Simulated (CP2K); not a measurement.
# HS (SMILES [SH]) at UPBE/TZV2P-MOLOPT-PBE-GTH (core potential)

What is the energy change on altering one bond length of HS at UPBE/TZV2P-MOLOPT-PBE-GTH (core potential)? 

Program for the calculation: CP2K 2026.2.

4 further runs of the same task are left out: 1 that didn't finish, 3 set aside as unsound or not needed.

### Step 1. The molecule

The species is HS (2 atoms), meant as a doublet with charge 0. As SMILES, `[SH]`. The shape is that of a PBE0-D4/def2-TZVP optimisation.

Bond lengths: S1–H2 1.346 Å.

### Step 2. A single-point energy at UPBE/TZV2P-MOLOPT-PBE-GTH (core potential)

Contents of mol.inp:

```
&GLOBAL
 PROJECT mol
 RUN_TYPE ENERGY
 PRINT_LEVEL MEDIUM
&END

&FORCE_EVAL
 METHOD QS
 &DFT
  BASIS_SET_FILE_NAME BASIS_MOLOPT_UZH
  POTENTIAL_FILE_NAME POTENTIAL_UZH
  MULTIPLICITY 2
  SPIN_POLARIZED T
  &QS
   METHOD GPW
   EPS_DEFAULT 1.0E-10
  &END
  # real-space grids
  &MGRID
   CUTOFF 400
   REL_CUTOFF 50
   NGRIDS 4
  &END
  &POISSON
   PERIODIC NONE
   POISSON_SOLVER MULTIPOLE
  &END
  # self-consistent field
  &SCF
   SCF_GUESS ATOMIC
   EPS_SCF 1.0E-06
   MAX_SCF 30
   &OT
    MINIMIZER DIIS
    PRECONDITIONER FULL_ALL
   &END
   &OUTER_SCF
    EPS_SCF 1.0E-06
    MAX_SCF 8
   &END
  &END
  &XC
   &XC_FUNCTIONAL PBE
   &END
  &END
  &PRINT
   &MOMENTS
    PERIODIC F
    REFERENCE COM
    MAX_MOMENT 1
   &END
   &MO_CUBES
    NLUMO 1
    NHOMO -1
    WRITE_CUBE F
   &END
   &HIRSHFELD OFF
   &END
  &END
 &END
 &SUBSYS
  # vacuum box
  &CELL
   ABC 8.1 7.4 7.6
   PERIODIC NONE
  &END
  &COORD
   S      0.574560    -0.187810     0.295460
   H     -0.574560     0.187810    -0.295460
  &END
  &TOPOLOGY
   &CENTER_COORDINATES
   &END
  &END
  &KIND S
   BASIS_SET TZV2P-MOLOPT-PBE-GTH-q6
   POTENTIAL GTH-PBE-q6
  &END
  &KIND H
   BASIS_SET TZV2P-MOLOPT-PBE-GTH-q1
   POTENTIAL GTH-PBE-q1
  &END
 &END
&END
```

Launch:

```console
$ OMP_NUM_THREADS=1 cp2k.psmp -i mol.inp -o mol.out
```

The program printed:

```text
CP2K| version string:                                       CP2K version 2026.2
[...]
 GLOBAL| Method name                                                        CP2K
[...]
 GLOBAL| Run type                                                         ENERGY
[...]
 DFT| Spin unrestricted (spin-polarized) Kohn-Sham calculation               UKS
 DFT| Multiplicity                                                             2
[...]
 DFT| Charge                                                                   0
[...]
 FUNCTIONAL| PBE:
 QS| Method:                                                                 GPW
[...]
 QS| Density cutoff [a.u.]:                                                200.0
[...]
 QS| Relative density cutoff [a.u.]:                                        25.0
[...]
                             - Atoms:                                          2
[...]
                             - Spherical basis functions:                     43
[...]
 Number of electrons:                                                          4
[...]
     1 OT DIIS     0.15E+00    0.8     0.07499376       -10.4673590139 -1.05E+01
[...]
    15 OT DIIS     0.15E+00    0.9     0.00000015       -10.7421708491 -2.29E-10
  *** SCF run converged in    15 steps ***
[...]
  Overlap energy of the core charge distribution:               0.00000011098289
  Self energy of the core charge distribution:                -25.57923825511837
  Core Hamiltonian energy:                                      5.80338908415284
  Hartree energy:                                              11.57309752715051
  Exchange-correlation energy:                                 -2.53941931626061
  Total energy:                                               -10.74217084909273
[...]
                     Mulliken Population Analysis
 #  Atom  Element  Kind  Atomic population (alpha,beta) Net charge  Spin moment
       1     S        1         3.543823     2.548946    -0.092769     0.994876
       2     H        2         0.456177     0.451054     0.092769     0.005124
 # Total charge and spin        4.000000     3.000000     0.000000     1.000000
[...]
  Dipole moment [Debye]
    X= -0.6391105E+00 Y=  0.2100326E+00 Z= -0.3298474E+00  Total=      0.7492497
[...]
 HOMO - LUMO gap [eV] :    0.565051
 ENERGY| Total FORCE_EVAL ( QS ) energy [hartree]            -10.742170849092730
[...]
```

Wall time 41 s (1 thread of Arm Neoverse V1, shared host); peak memory 0.53 GiB.

### Step 3. The distorted shape

Contents of gas.inp:

```
&FORCE_EVAL
   METHOD QUICKSTEP
   &DFT
      BASIS_SET_FILE_NAME BASIS_MOLOPT_UZH
      POTENTIAL_FILE_NAME POTENTIAL_UZH
      MULTIPLICITY 2
      UNRESTRICTED_KOHN_SHAM T
      ! Quickstep
      &QS
         METHOD GPW
         EPS_DEFAULT 1.0E-10
      &END QS
      ! plane-wave cutoff in Ry
      &MGRID
         CUTOFF 400
         REL_CUTOFF 50
         NGRIDS 4
      &END MGRID
      ! no periodic images
      &POISSON
         PERIODIC NONE
         POISSON_SOLVER MULTIPOLE
      &END POISSON
      ! self-consistent field
      &SCF
         SCF_GUESS ATOMIC
         EPS_SCF 1.0E-06
         MAX_SCF 50
         &OT
            MINIMIZER DIIS
            PRECONDITIONER FULL_ALL
         &END OT
         &OUTER_SCF
            EPS_SCF 1.0E-06
            MAX_SCF 5
         &END OUTER_SCF
      &END SCF
      ! exchange and correlation
      &XC
         &XC_FUNCTIONAL PBE
         &END XC_FUNCTIONAL
      &END XC
      &PRINT
         &MOMENTS
            PERIODIC F
            REFERENCE COM
            MAX_MOMENT 1
         &END MOMENTS
         &MO_CUBES
            NLUMO 5
            NHOMO -1
            WRITE_CUBE F
         &END MO_CUBES
         &HIRSHFELD OFF
         &END HIRSHFELD
      &END PRINT
   &END DFT
   &SUBSYS
      &CELL
         ABC 9.1 7.7 8.1
         PERIODIC NONE
      &END CELL
      &COORD
         UNIT bohr
         S      2.8230486    -0.9227873     1.4517160
         H     -1.0857610     0.3549095    -0.5583385
      &END COORD
      &TOPOLOGY
         &CENTER_COORDINATES
         &END CENTER_COORDINATES
      &END TOPOLOGY
      &KIND S
         BASIS_SET TZV2P-MOLOPT-PBE-GTH-q6
         POTENTIAL GTH-PBE-q6
      &END KIND
      &KIND H
         BASIS_SET TZV2P-MOLOPT-PBE-GTH-q1
         POTENTIAL GTH-PBE-q1
      &END KIND
   &END SUBSYS
&END FORCE_EVAL
&GLOBAL
   PROJECT gas
   RUN_TYPE ENERGY
   PRINT_LEVEL MEDIUM
&END GLOBAL
```

Launch:

```console
$ OMP_NUM_THREADS=1 cp2k.psmp -i gas.inp -o gas.out
```

The program printed:

```text
CP2K| version string:                                       CP2K version 2026.2
[...]
 GLOBAL| Method name                                                        CP2K
[...]
 GLOBAL| Run type                                                         ENERGY
[...]
 DFT| Spin unrestricted (spin-polarized) Kohn-Sham calculation               UKS
 DFT| Multiplicity                                                             2
[...]
 DFT| Charge                                                                   0
[...]
 FUNCTIONAL| PBE:
 QS| Method:                                                                 GPW
[...]
 QS| Density cutoff [a.u.]:                                                200.0
[...]
 QS| Relative density cutoff [a.u.]:                                        25.0
[...]
                             - Atoms:                                          2
[...]
                             - Spherical basis functions:                     43
[...]
 Number of electrons:                                                          4
[...]
     1 OT DIIS     0.15E+00    1.1     0.06834059       -10.3445693796 -1.03E+01
[...]
    43 OT DIIS     0.15E+00    1.2     0.00000036       -10.6247514014 -1.45E-09
  *** SCF run converged in    43 steps ***
[...]
  Overlap energy of the core charge distribution:               0.00000000000000
  Self energy of the core charge distribution:                -25.57923825511837
  Core Hamiltonian energy:                                      5.60750346517997
  Hartree energy:                                              11.77698837030711
  Exchange-correlation energy:                                 -2.43000498178852
  Total energy:                                               -10.62475140141982
[...]
                     Mulliken Population Analysis
 #  Atom  Element  Kind  Atomic population (alpha,beta) Net charge  Spin moment
       1     S        1         3.870269     2.187903    -0.058171     1.682366
       2     H        2         0.129731     0.812097     0.058171    -0.682366
 # Total charge and spin        4.000000     3.000000    -0.000000     1.000000
[...]
  Dipole moment [Debye]
    X= -0.6189816E+00 Y=  0.2023147E+00 Z= -0.3183303E+00  Total=      0.7248474
[...]
 HOMO - LUMO gap [eV] :    0.616036
 ENERGY| Total FORCE_EVAL ( QS ) energy [hartree]            -10.624751401419818
[...]
```

Wall time 2.8 min (1 thread of Arm Neoverse V1, shared host); peak memory 0.66 GiB.

### Step 4. What came out

Level: UPBE/TZV2P-MOLOPT-PBE-GTH (core potential).

| quantity | value |
| --- | --- |
| first shape: total energy | -10.74217 Eh |
| first shape: dipole moment | 0.75 D |
| first shape: HOMO energy (highest over α and β) | -6.07 eV |
| first shape: LUMO energy (lowest over α and β) | -5.50 eV |
| first shape: ⟨S²⟩ | 0.755 |
| distorted shape: total energy | -10.62475 Eh |
| distorted shape: dipole moment | 0.72 D |
| distorted shape: HOMO energy (highest over α and β) | -5.90 eV |
| distorted shape: LUMO energy (lowest over α and β) | -5.29 eV |
| distorted shape: ⟨S²⟩ | 1.214 |
| energy change with the S1–H2 bond stretched from 1.346 to 2.422 Å | 3.195 eV |

In words: With the S1–H2 bond stretched from 1.346 to 2.422 Å the energy rises by 3.20 eV (74 kcal/mol). The first shape isn't relaxed at this level, so the change isn't measured from a minimum. ⟨S²⟩ (distorted shape) is 1.21 where a pure doublet has 0.75: the reference is spin-contaminated.
